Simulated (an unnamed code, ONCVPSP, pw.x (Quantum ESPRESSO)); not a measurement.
**pw.x on fcc W: one setting changed**

Potential: optimised norm-conserving Vanderbilt (ONCV), ONCVPSP 4.0.1.1 (patched build), PBEsol; core [Kr] 4d10 4f14, reference 5s2 5p6 5d4 6s2; waves: 5s+6s: rc 1.52 bohr, ncon 4, nbas 7, qcut 7.8 1/bohr, 2 projectors; 5p: rc 1.80 bohr, ncon 4, nbas 7, qcut 6 1/bohr, 2 projectors, debl 1.7 Ha; 5d: rc 2.45 bohr, ncon 4, nbas 8, qcut 7.8 1/bohr, 2 projectors, debl 3.8 Ha; local part: polynomial inside 1.25 bohr (lpopt 4, dvloc0 0 Ha); core correction: Teter function fitted to the true core (icmod 2), fcfact 0.45.

The reference run (k-mesh 14³, cutoffs 65/260 Ry, Fermi–Dirac 0.01 Ry, mixing_beta 0.4, conv_thr 1e-9, no spin) gives -2.67 GPa at 15.995 Å³/atom, where all-electron LAPW gives 0.14 GPa. This run, with its own iteration cap, changes input_dft to sla+noc, a wrong or extreme entry chosen on purpose.

```
&control
  calculation='scf', prefix='x', pseudo_dir='./', outdir='./tmp', tstress=.true., disk_io='none'
/
&system
  ibrav=0, nat=1, ntyp=1, ecutwfc=65, ecutrho=260, nbnd=15,
  occupations='smearing', smearing='fd', degauss=0.01, input_dft='sla+noc'
/
&electrons
  conv_thr=1e-09, mixing_beta=0.4, electron_maxstep=70
/
ATOMIC_SPECIES
W 1.0 W.UPF
CELL_PARAMETERS angstrom
  0.00000000 1.99979164 1.99979164
  1.99979164 0.00000000 1.99979164
  1.99979164 1.99979164 0.00000000
ATOMIC_POSITIONS crystal
W 0.0000 0.0000 0.0000
K_POINTS automatic
14 14 14 0 0 0
```

```bash
pw.x < W.scf.in > W.scf.out
```

Problem. How does the run end?

Solution. It converges in 7 iterations; the free energy moves by +43.21 eV/atom and the pressure by +8.30 GPa. The functional is no longer that of the file, so the result is not meaningful.

```
Exchange-correlation= SLA+NOC
     Message from routine setup:
     using ibrav=0 with symmetry is DISCOURAGED, use correct ibrav instead
     lattice parameter (alat)  =       5.3444  a.u.
     unit-cell volume          =     107.9396 (a.u.)^3
     number of electrons       =        14.00
     number of Kohn-Sham states=           15
     kinetic-energy cutoff     =      65.0000  Ry
     charge density cutoff     =     260.0000  Ry
     scf convergence threshold =      1.0E-09
     Exchange-correlation= SLA+NOC
     number of k points=   104  Fermi-Dirac smearing, width (Ry)=  0.0100
     iteration #  1     ecut=    65.00 Ry     beta= 0.40
     total energy              =    -152.45408865 Ry
     estimated scf accuracy    <       0.04907681 Ry
     iteration #  2     ecut=    65.00 Ry     beta= 0.40
     total energy              =    -152.45511549 Ry
     estimated scf accuracy    <       0.00593166 Ry
     iteration #  3     ecut=    65.00 Ry     beta= 0.40
     total energy              =    -152.45599748 Ry
     estimated scf accuracy    <       0.00024835 Ry
     iteration #  4     ecut=    65.00 Ry     beta= 0.40
     total energy              =    -152.45601483 Ry
     estimated scf accuracy    <       0.00000400 Ry
     iteration #  5     ecut=    65.00 Ry     beta= 0.40
     total energy              =    -152.45601611 Ry
     estimated scf accuracy    <       0.00000015 Ry
     iteration #  6     ecut=    65.00 Ry     beta= 0.40
     total energy              =    -152.45601612 Ry
     estimated scf accuracy    <          1.6E-09 Ry
     iteration #  7     ecut=    65.00 Ry     beta= 0.40
     the Fermi energy is    23.1092 ev
!    total energy              =    -152.45601612 Ry
     estimated scf accuracy    <          1.6E-10 Ry
     smearing contrib. (-TS)   =      -0.00510762 Ry
     The total energy is F=E-TS. E is the sum of the following terms:
     one-electron contribution =     -16.29963241 Ry
     hartree contribution      =      16.33035175 Ry
     xc contribution           =     -33.58521951 Ry
     ewald contribution        =    -118.89640834 Ry
     convergence has been achieved in   7 iterations
          total   stress  (Ry/bohr**3)                   (kbar)     P=       56.34
     Message from routine punch:
     Nothing written, as per user request (disk_io='none')
```

The run took about 19 s on one core of a shared host (Neoverse-V1, 32 threads, 247 GiB, load 31).

The version of Quantum ESPRESSO was 7.5.
